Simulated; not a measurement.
Program: an electronic-structure code.

input.yaml

```yaml
crystal:
  periodic: [false, false, false]
  atoms:
    - { symbol: C, position_ang: [0.566397, -2.022152, 1.380787] }
    - { symbol: C, position_ang: [0.288145, -1.029142, 0.703112] }
    - { symbol: C, position_ang: [-0.024071, 0.085835, -0.058271] }
    - { symbol: C, position_ang: [-0.295917, 1.055328, -0.720911] }
    - { symbol: H, position_ang: [-0.534554, 1.91014, -1.304706] }
total_charge: -1
basis:
  gaussian: { orbitals: def2-SVP }
hamiltonian:
  xc: hf
md:
  timestep: 0.5
  n_steps: 25
  ensemble: nve
  temperature: 700.0
  initial_velocities: maxwell_boltzmann
  seed: 392047
  friction: 0.02
  temperature_schedule: [{ n_steps: 10, end_temperature: 100.0 }]
scf:
  lower_state_search: "off"
```

Run as:

```bash
$ dft run input.yaml --threads 1 --pin off --max-ram 2048MiB --backend cpu --events-out ev --progress --plain --runs-dir out
```

What happens when this is run?

The input was rejected before any iteration.

```
Error: invalid value for `md.friction`: only applies to ensemble: nvt_langevin or npt_langevin — drop it or switch ensemble
```

Cost: the run behind this (5 atoms in its input) lasted 0.04 s of wall time on one thread of Arm Neoverse N1. The host was shared with other jobs. The program was a development build.
